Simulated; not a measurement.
Job for the program: FCI/cc-pV(D+d)Z on SH, 2S+1 = 2, a point of a bond scan (R = 1.347 Å). Files ending in .json are basis or fitting sets from the Basis Set Exchange.

Input:
```yaml
crystal:
  periodic: [false, false, false]
  atoms:
    - {symbol: S, position_ang: [-0.00000000, -0.00000000, -0.07925626]}
    - {symbol: H, position_ang: [0.00000000, 0.00000000, 1.26810022]}
basis:
  gaussian:
    orbitals: cc-pV_D+d_Z.json
magnetization: {spin_polarized: false, initial_magnetization: 1}
correlation: {method: fci, electrons: outside_noble_gas}
```

**Question.** Give the final energy of this run.

**Answer.** -398.2306 hartree.

**Question.** How many basis functions does it have, and what does it roughly cost on one machine?

**Answer.** 28 functions; roughly 40 core-seconds.
